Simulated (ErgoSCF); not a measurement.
# One shape, several levels: OH− (hydroxide)

Aim: a comparison of 3 runs (PBE0/def2-SVP, B3LYP/6-31+G*, B3LYP/6-311+G**) of OH− (hydroxide). 

Program for the calculation: ErgoSCF 3.8.

7 further runs of the same task are left out: 6 that didn't finish, 1 set aside as unsound or not needed.

### 1 The molecule

The species is OH− (2 atoms), meant as a singlet with charge -1. SMILES: `[OH-]`. The coordinates come from a PBE0-D4/def2-TZVPD relaxation.

Bond lengths: O1–H2 0.964 Å.

### 2 A single-point energy at PBE0/def2-SVP (run 1)

Contents of geom.xyz:

```xyz
2
HO
O      0.411800    -0.131800     0.212500
H     -0.411800     0.131800    -0.212500
```

Contents of job.ego:

```
set_nthreads("env")
molecule "geom.xyz"
scf.max_number_of_iterations = 120
basis = "def2-SVP"
charge = -1
scf.use_diagonalization = 1
XC.radint = 1e-11
XC.angint = 41
XC.sparse_mode = 0
tmpdir = "."
scf.output_mulliken_pop = 1
run "PBE0"
```

The basis set def2-SVP is read from a file made from the Basis Set Exchange's data (not shown).

Command:

```sh
$ ergo job.ego
```

The program printed:

```text
[...]
INDF Weighted mixed functional:
[...]
INSC Energy   1 =        -33.73399277675
[...]
INDE E_LUMO =          0.38694573356
[...]
INSC Energy  12 =        -75.57946813433  ( diff     -0.000000000001009 )
[...]
RESC CONVERGED after  12 iterations.
RESC FINAL ENERGY:        -75.57946813433
[...]
INSC SCF: dipole_moment_x [atomic units] =      -1.01519138
INSC SCF: dipole_moment_y [atomic units] =       0.32492040
INSC SCF: dipole_moment_z [atomic units] =      -0.52386638
[...]
```

Run time: 1.1 s. Hardware: 1 thread of Arm Neoverse V1, shared host; peak memory 0.26 GiB.

### 3 The energy at B3LYP/6-31+G(d) (spherical functions) (run 2)

Contents of input.xyz:

```xyz
2

O      0.411800    -0.131800     0.212500
H     -0.411800     0.131800    -0.212500
```

Contents of input.ego:

```
set_nthreads(1)
molecule "input.xyz"
scf.max_number_of_iterations = 120
scf.output_mulliken_pop = 1
XC.angint = 41
basis = "6-31+G*"
charge = -1
tmpdir = "."
XC.radint = 1e-11
scf.use_diagonalization = 1
XC.sparse_mode = 0
run "B3LYP-G"
```

The basis set 6-31+G* is read from a file made from the Basis Set Exchange's data (not shown).

Command:

```sh
$ ergo input.ego
```

The program printed:

```text
[...]
INDF Weighted mixed functional:
[...]
INSC Energy   1 =        -35.81830937739
[...]
INDE E_LUMO =          0.30545211112
[...]
INSC Energy  28 =        -75.79525878262  ( diff     -0.000000000000313 )
[...]
RESC CONVERGED after  28 iterations.
RESC FINAL ENERGY:        -75.79525878262
[...]
INSC SCF: dipole_moment_x [atomic units] =      -1.26310483
INSC SCF: dipole_moment_y [atomic units] =       0.40426716
INSC SCF: dipole_moment_z [atomic units] =      -0.65179645
[...]
```

It took 2 s on 1 thread of Arm Neoverse V1, shared host; peak memory 0.26 GiB.

### 4 A single-point energy at B3LYP/6-311+G(d,p) (run 3)

input.xyz is that of step 3.

Contents of ergo.in:

```
# HO
set_nthreads("env")
molecule "input.xyz"
charge = -1
basis = "6-311+G**"
tmpdir = "."
scf.max_number_of_iterations = 120
scf.use_diagonalization = 1
scf.output_mulliken_pop = 1
XC.radint = 1e-11
XC.sparse_mode = 0
XC.angint = 41
run "B3LYP-G"
```

The basis set 6-311+G** is read from a file made from the Basis Set Exchange's data (not shown).

Command:

```sh
$ ergo < ergo.in
```

The program printed:

```text
[...]
INDF Weighted mixed functional:
[...]
INSC Energy   1 =        -36.44738130331
[...]
INDE E_LUMO =          0.29515728687
[...]
INSC Energy  13 =        -75.82732584636  ( diff      0.000000000000085 )
[...]
RESC CONVERGED after  13 iterations.
RESC FINAL ENERGY:        -75.82732584636
[...]
INSC SCF: dipole_moment_x [atomic units] =      -1.20026739
INSC SCF: dipole_moment_y [atomic units] =       0.38415552
INSC SCF: dipole_moment_z [atomic units] =      -0.61937062
[...]
```

Run time: 1.4 s. Hardware: 1 thread of Arm Neoverse V1, shared host; peak memory 0.26 GiB.

### 5 The series

```tsv
run	level	energy (Eh)	wall time
1	PBE0/def2-SVP	-75.579468	1.1 s
2	B3LYP/6-31+G* (spherical functions)	-75.795259	2 s
3	B3LYP/6-311+G**	-75.827326	1.4 s
```

### 6 Results

| quantity | value |
| --- | --- |
| run 3: total energy | -75.82733 Eh |

In words: Totals of different functionals can't be ranked against each other. All runs together took 4.5 s, the longest 2 s.
